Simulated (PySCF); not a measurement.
Metal–ligand bonds in Hf(F)3–Y. Gas-phase values, no solvent. One relaxed conformer stands for each flexible species; it need not be the lowest. Multiplicities are imposed; where one is given, others were not computed. Strings in code marks are SMILES.

Computed with B3LYP-D3(BJ)/def2-TZVP // PBE-D3(BJ)/def2-SVP (PySCF). B3LYP has the VWN-RPA correlation part, as in Gaussian. 

```tsv
species	coordination number	mean distance from the central atom to its bonded neighbours (Å)	charge on the central atom (Mulliken) (e)
ligand removed as a radical ([Hf(F)3])	3	1.917	1.31
Y = F	4	1.915	1.73
Y = OH ([Hf(F)3(OH)])	4	1.922	1.71
Y = NH2 ([Hf(F)3(NH2)])	4	1.951	1.64
Y = CH3 ([Hf(F)3(CH3)])	4	1.991	1.53
Y = OCH3 ([Hf(F)3(OCH3)])	4	1.924	1.68
Y = N(CH3)2	6	2.326	1.53
free radical OH (`[OH]`)	–	–	–
free radical NH2 (`[NH2]`)	–	–	–
free radical CH3 (`[CH3]`)	–	–	–
free radical OCH3	–	–	–
free radical SH	–	–	–
```
